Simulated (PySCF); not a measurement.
Compound: C₃H₂ClF.
SMILES: `FC1(Cl)C=C1`

Theory: PySCF 2.14.0, density-fitted response routines, TDDFT B3LYP/def2-SVPD, vertical, gas phase, core orbitals frozen in the response. Geometry: PBE0-D3(BJ)/def2-SVP; no solvent, vibrations or thermal averaging.

Orbital energies (eV): HOMO-3 -9.89, HOMO-2 -9.44, HOMO-1 -8.37, HOMO -8.06, LUMO -1.22, LUMO+1 0.33, LUMO+2 0.67.

Computed singlets:

```csv
state,E (eV),f
S1,5.62,0.0045
S2,6.35,0.0092
S3,7.09,0.0002
S4,7.45,0.0081
S5,7.47,0.016
S6,7.52,0.013
S7,7.81,0.0083
S8,7.91,0.123
S9,8.14,0.0074
S10,8.29,0.018
```

Problem. Which orbital pair leads each of S1, S2, S3, S5, S6 and S9, and how does its energy difference Δε compare with the excitation energy?

Solution. 

```tsv
state	leading configuration	weight	Δε (eV)	E (eV)	E − Δε (eV)	f	other configurations
S1	HOMO→LUMO	0.97	6.84	5.62	-1.22	0.0045	–
S2	HOMO-1→LUMO	0.92	7.15	6.35	-0.80	0.0092	–
S3	HOMO→LUMO+1	0.93	8.39	7.09	-1.30	0.0002	–
S5	HOMO-1→LUMO+1	0.81	8.70	7.47	-1.23	0.016	H-3→L (13%)
S6	HOMO-3→LUMO	0.84	8.67	7.52	-1.15	0.013	H-1→L+1 (11%)
S9	HOMO-1→LUMO+2	0.91	9.04	8.14	-0.90	0.0074	–
```

E − Δε runs from -1.30 to -0.80 eV. By orbital difference alone the order would be S1, S2, S3, S6, S5, S9.

H and L stand for HOMO and LUMO. The other states: S4 7.45 eV, f 0.0081, H-4→L (59%), H-2→L (37%); S7 7.81 eV, f 0.0083, H-2→L (33%), H→L+2 (32%), H-4→L (27%); S8 7.91 eV, f 0.123, H→L+2 (59%), H-2→L (16%), H→L+4 (9%); S10 8.29 eV, f 0.018, H→L+3 (98%).

Problem. Which computed triplets share their leading configuration (75% or more) with a singlet, and how far apart are the partners?

Solution. 

```json
{"configuration": "HOMO→LUMO", "triplet": "T2", "E(T) (eV)": "5.26", "singlet": "S1", "E(S) (eV)": "5.62", "E(S) − E(T) (eV)": "+0.35"}
{"configuration": "HOMO→LUMO+1", "triplet": "T3", "E(T) (eV)": "6.49", "singlet": "S3", "E(S) (eV)": "7.09", "E(S) − E(T) (eV)": "+0.60"}
```

The 4 triplets are Tamm–Dancoff values, the singlets full response.

Summed over the main configurations (up to three a state, each over 8%) of all 10 singlets, the electron leaves HOMO with weight 3.88, HOMO-1 with weight 2.75, HOMO-3 with weight 0.97 and HOMO-4 with weight 0.86.

All these states lie below the vertical ionisation energy of 10.60 eV (ΔSCF).

Time and hardware: the TDDFT B3LYP/def2-SVPD run behind this (7 atoms in its input) took 31 s of wall time on one thread (processor not recorded).
